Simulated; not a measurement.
Breaking the C1–C2 bond in C2H3N (SMILES CC#N) (multiplicity 1 held, fragments rigid). Energies count from the point at 1.454 Å.
Geometry at that point (charge 0, multiplicity 1):
```tsv
atom	x (Å)	y (Å)	z (Å)
C	-1.1737	0.0101	-0.0200
C	0.2804	-0.0024	0.0048
N	1.4296	-0.0123	0.0244
H	-1.5439	-0.7415	-0.7176
H	-1.5681	-0.2078	0.9728
H	-1.5355	0.9893	-0.3344
```

Signs of static correlation in cc-pVDZ, from runs.

```csv
R (Å),T1 of restricted CCSD,⟨S²⟩ of UHF,largest double amplitude of restricted CCSD
1.164,0.012,0.000,0.053
1.309,0.011,0.000,0.053
1.454,0.012,0.000,0.055
1.600,0.012,0.000,0.058
1.745,0.014,0.000,0.059
1.963,0.017,0.000,0.048
2.182,?,0.271,0.101
2.545,0.042,0.972,?
2.909,0.069,1.209,0.322
3.345,0.114,1.293,0.535
3.927,0.174,1.318,0.913
4.654,0.218,1.323,1.285
```

Fill in the missing entries.


- 2.182, T1 of restricted CCSD: 0.024
- 2.545, largest double amplitude of restricted CCSD: 0.200

Doubts at one or more of the structures used: a restricted determinant that unrestricted orbitals would lower (R-CCSD(T)/cc-pVDZ); T1 above 0.05 (R-CCSD(T)/cc-pVDZ, U-CCSD(T)/cc-pVDZ); other coupled-cluster roots lie near (R-CCSD(T)/cc-pVDZ); a spin-contaminated determinant (U-CCSD(T)/cc-pVDZ); the program's own flag: large difference (U-CCSD(T)/cc-pVDZ).
